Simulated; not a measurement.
Zinc-blende AgI (metastable phase)

These are r²SCAN (plane waves, PAW) values and carry that method's errors.

Numerical settings: plane-wave cutoff 600 eV, 10×10×10 k mesh, finite displacements, no spin polarisation, scalar-relativistic PAW data made under PBE.

Cell: relaxed at this level.

electronic dielectric constant ε∞: 4.63
Born effective charge (magnitude): 1.23 e
dielectric constant ε0 (ions relaxed): 6.56
zone-centre TO phonon frequency: 96 cm⁻¹
LO(Γ) frequency: 115 cm⁻¹

Spin–orbit coupling is not included.

It cost around 40 core-minutes (rough) of CPU time.
